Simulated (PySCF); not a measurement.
C5H7Cl.
SMILES: `C=CC(Cl)C=C`

The closed-shell SCF was solved with PySCF and density fitting under several settings on one GFN2-xTB geometry (grid level 2 and gas phase unless stated).

```
                    settings  basis functions  SCF cycles     E (Eh)  HOMO (eV)  LUMO (eV)  dipole (D)
               PBE0/pcSseg-1              144          14  -654.4581      -7.72      -0.92        2.13
HSE06/pcSseg-1, grid level 3              144          14  -654.4937      -7.32      -1.30        2.12
```

Q: Estimate the rows for these settings: (1) HF/def2-SVPD, grid level 4, energy threshold 1e-08 Eh; (2) B97-2/6-31G*, fitting basis def2-universal-jkfit, damping 0.3 at the start, DIIS from the seventh cycle; (3) B97-D/cc-pVDZ.

A: 
| settings | basis functions | SCF cycles | E (Eh) | HOMO (eV) | LUMO (eV) | dipole (D) |
| --- | --- | --- | --- | --- | --- | --- |
| HF/def2-SVPD, grid level 4, energy threshold 1e-08 Eh | 183 | 9 | -652.5955 | -10.20 | 2.60 | 2.29 |
| B97-2/6-31G*, fitting basis def2-universal-jkfit, damping 0.3 at the start, DIIS from the seventh cycle | 102 | 13 | -654.8371 | -7.22 | -0.66 | 2.24 |
| B97-D/cc-pVDZ | 123 | 14 | -654.7789 | -6.31 | -1.61 | 1.93 |

Q: Over all rows, what range does the HOMO–LUMO gap span?

A: From 4.70 eV (B97-D/cc-pVDZ) to 12.80 eV (HF/def2-SVPD, grid level 4, energy threshold 1e-08 Eh). The functional of the narrowest has no exact exchange, that of the widest 100 % exact exchange.

Q: And the dipole moment?

A: From 1.93 D (B97-D/cc-pVDZ) to 2.29 D (HF/def2-SVPD, grid level 4, energy threshold 1e-08 Eh); the largest is 1.19 times the smallest, and the median is 2.13 D.

Whole jobs, the steps after the SCF included, on one thread of an Arm Neoverse V1, on a shared host:

| settings | work after the SCF | wall time | peak memory |
| --- | --- | --- | --- |
| PBE0/pcSseg-1 | shieldings, charges and field gradients, density and orbital grids written | 19 s | 0.71 GiB |
| HSE06/pcSseg-1, grid level 3 | 12 singlets by full TDDFT, 2 Tamm–Dancoff triplets, polarisability | 32 s | 0.71 GiB |
| HF/def2-SVPD, grid level 4, energy threshold 1e-08 Eh | 25 singlets by TDHF, 5 Tamm–Dancoff triplets, polarisability, density and orbital grids written | 18 s | 0.69 GiB |
| B97-2/6-31G*, fitting basis def2-universal-jkfit, damping 0.3 at the start, DIIS from the seventh cycle | shieldings, charges and field gradients | 9.4 s | 0.57 GiB |
| B97-D/cc-pVDZ | spin–spin couplings from 12 perturbed nuclei, spin–dipole term left out | 15 s | 0.49 GiB |

B97-D ran without the empirical dispersion term, which would shift the total energy alone. Cycle counts include a coarse-grid stage where the run had one. All basis functions are spherical, in the Pople sets too.

Shape of the structure used: `[CH2:1]=[CH:2][CH:3]([Cl:4])[CH:5]=[CH2:6]`: C1–C2–C3–Cl4 -113°, C2–C3–C5–C6 -128°.

One conformer stands for the species.
